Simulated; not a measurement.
in.yaml

```yaml
crystal:
  periodic: [false, false, false]
  atoms:
    - {symbol: W, position_ang: [0.000000, 0.000000, 0.163075]}
    - {symbol: N, position_ang: [0.000000, 0.000000, -1.799428]}
    - {symbol: H, position_ang: [0.000000, 0.833754, -2.369029]}
    - {symbol: H, position_ang: [0.000000, -0.833754, -2.369029]}
basis:
  gaussian: {orbitals: def2-TZVPP}
magnetization: {spin_polarized: false, initial_magnetization: 5}
correlation: {method: sc_nevpt2, electrons: outside_noble_gas, active_space: {window: {electrons: 13, orbitals: 12}, shells: [{species: H, l: s, shell: 1}, {species: "N", l: s, shell: 2}, {species: "N", l: p, shell: 2}, {species: W, l: s, shell: 6}, {species: W, l: d, shell: 5}]}}
```

```sh
$ dft run in.yaml --threads 2 --pin off --events-out ev --progress --plain --max-ram 24576MiB --backend cuda --devices 0, --max-vram 18GiB
```

The program prints:

```
1457 factors; integrals over basis functions are off by at most 2.1e-7 eV
mean field evaluation 1: about -3316.3782 eV, gradient 3.6e1 eV
mean field evaluation 2: about -3316.3862 eV, gradient 3.6e1 eV
mean field evaluation 4: about -3319.8569 eV, gradient 3.3e0 eV
mean field evaluation 8: about -3319.9231 eV, gradient 1.7e-1 eV
mean field evaluation 16: about -3319.2462 eV, gradient 1.2e0 eV
mean field evaluation 32: about -3318.4790 eV, gradient 1.9e-6 eV
mean field evaluation 64: about -3319.2582 eV, gradient 2.5e-2 eV
mean field -3319.92349779 eV, -122.0049382189 hartree, gradient 3.1e-6 eV, S^2 8.750000; 10 other end points of the search recorded, 0 dependent functions left out
reference -3319.92349779 eV, -122.0049382189 hartree; 14, 9 occupied and 101, 106 virtual orbitals, 1457 factors
state -3321.83747055 eV, -122.0752754203 hartree
state -3321.83747055 eV, -122.0752754203 hartree; corrected -3327.87498705 eV, -122.2971500595 hartree
Total energy: -3327.87498705 eV, -122.2971500595 hartree
Checks for a lower state left out: starts, orbital_swaps
```

Natural occupations: 1.9976 1.9867 1.9778 1.9770 1.0015 1.0000 1.0000 1.0000 0.9999 0.0213 0.0209 0.0172.

Ran on 2 threads of AMD EPYC 7R13 with a shared H100 80 GB, shared host: 60 s wall, 0.84 GiB peak host memory.
